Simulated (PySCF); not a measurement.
Match the calculated data to a structure.

All candidates are C4H6N2.

| technique | computed result |
| --- | --- |
| 1H NMR | chemical shifts (computed TMS as zero) by class: 8.01 (1 H), 7.09 (1 H), 6.89 (1 H), 2.49 (3 H) ppm [GIAO PBE0/pcSseg-1] |
| Rotational structure | rotational constants A, B, C: 9.009, 3.664, 2.648 GHz [GFN2-xTB] |
| Dipole | 3.69 D [PBE0/pcSseg-1] |
| Couplings | largest of the computed one-bond spin–spin couplings (means over like bonds): 13C–1H +195.1, 13C–1H +191.1, 13C–1H +133.7 (×3), 15N–1H -99.1, 13C–13C +72.5, 13C–13C +63.3, 15N–13C -17.1, 15N–13C -11.9 Hz [B3LYP/pcJ-1, spin–dipole term left out for some pairs] |
| 13C NMR | chemical shifts (computed TMS as zero) by class: 144.8 (1 C), 133.9 (1 C), 118.9 (1 C), 16.2 (1 C) ppm [GIAO PBE0/pcSseg-1] |
| NMR, other nuclei | isotropic shieldings of nuclei other than C and H, by class: -32 (1 N), 90 (1 N) ppm [GIAO PBE0/pcSseg-1] |

Gas-phase values; electronic properties from PySCF, density fitting. Levels stand in brackets. Geometry: GFN2-xTB; no solvent, vibrations or thermal averaging. NMR classes are plain means over equivalent atoms (diastereotopic ones count apart unless rotation or inversion swaps them), as if these changed places fast.

Task: Which candidate is it?
A. `C#CCNN=C`
B. `Cc1ncc[nH]1`
C. `C=C/N=C\N=C`
D. `Cn1ccnc1`

Result: B. It is `Cc1ncc[nH]1`. Numbering: `[CH3:1][c:2]1[n:3][cH:4][cH:5][nH:6]1`. Its formula, C4H6N2, gives 3 degrees of unsaturation: 1 ring and 2 π bonds in the structure found (Kekulé form). 4 carbons fall into 4 classes; from least to most shielded: substituted aromatic carbon [C2] (144.8 ppm), aromatic CH next to a ring nitrogen [C4] (133.9 ppm), aromatic CH next to a ring nitrogen [C5] (118.9 ppm), benzylic-type carbon [C1] (16.2 ppm). Hydrogen classes from least to most shielded: 1 H on a pyrrole-type nitrogen, N6 (8.01 ppm), 1 H on an aromatic CH next to a ring nitrogen, C4 (7.09 ppm), 1 H on an aromatic CH next to a ring nitrogen, C5 (6.89 ppm), 3 H on a benzylic-type carbon, C1 (2.49 ppm). The other shieldings belong to: -32 ppm, pyridine-type nitrogen [N3]; 90 ppm, pyrrole-type nitrogen [N6]. The couplings run between: +195.1 Hz, aromatic CH next to a ring nitrogen [C4] and its hydrogen; +191.1 Hz, aromatic CH next to a ring nitrogen [C5] and its hydrogen; +133.7 Hz, benzylic-type carbon [C1] and its hydrogen (with 2 like pairs); -99.1 Hz, pyrrole-type nitrogen [N6] and its hydrogen; +72.5 Hz, aromatic CH next to a ring nitrogen [C4] and aromatic CH next to a ring nitrogen [C5]; +63.3 Hz, benzylic-type carbon [C1] and substituted aromatic carbon [C2]; -17.1 Hz, pyrrole-type nitrogen [N6] and aromatic CH next to a ring nitrogen [C5]; -11.9 Hz, pyrrole-type nitrogen [N6] and substituted aromatic carbon [C2]. The optimised geometry has point group Cs and is an asymmetric top.

The others, at the same levels:
- `C#CCNN=C` fails: its computed 13C shifts are 115.3 (1 C), 84.9 (1 C), 79.5 (1 C), 43.5 (1 C) ppm, 1H shifts are 6.29 (1 H), 5.65 (1 H), 4.92 (1 H), 4.39 (2 H), 1.75 (1 H) ppm and rotational constant A is 18.197 GHz (against 9.009 GHz).
- `C=C/N=C\N=C` fails: its computed 13C shifts are 158.0 (1 C), 152.1 (1 C), 142.9 (1 C), 122.7 (1 C) ppm, 1H shifts are 8.26 (1 H), 7.74 (1 H), 7.63 (1 H), 6.87 (1 H), 5.97 (1 H), 5.23 (1 H) ppm and smallest rotational constant is 1.931 GHz (against 2.648 GHz).
- `Cn1ccnc1` fails: its computed 13C shifts are 140.3 (1 C), 137.2 (1 C), 122.6 (1 C), 33.6 (1 C) ppm and 1H shifts are 7.30 (1 H), 7.15 (1 H), 6.86 (1 H), 3.77 (3 H) ppm.

Each candidate is one conformer, not necessarily the lowest. Dipoles, sizes and rotational constants follow the conformer. The torsions of the flexible species, by atom-mapped SMILES:
- `[CH:1]#[C:2][CH2:3][NH:4][N:5]=[CH2:6]`: C2–C3–N4–N5 -143°, C3–N4–N5–C6 -167°
- `[CH2:1]=[CH:2]/[N:3]=[CH:4]\[N:5]=[CH2:6]`: C1–C2–N3–C4 -166°, N3–C4–N5–C6 58°

Run times: 7 timed runs behind this (inputs of 12 atoms) needed 11 to 75 s of wall time each (median 26 s), on one thread of Intel Xeon Platinum 8259CL (where recorded). For example: PBE0/pcSseg-1 NMR shielding (4 runs), 11 to 32 s each; B3LYP/pcJ-1 indirect spin-spin coupling, 26 s. This isn't a like-for-like benchmark. Some hosts were shared with other jobs, which can slow a run.
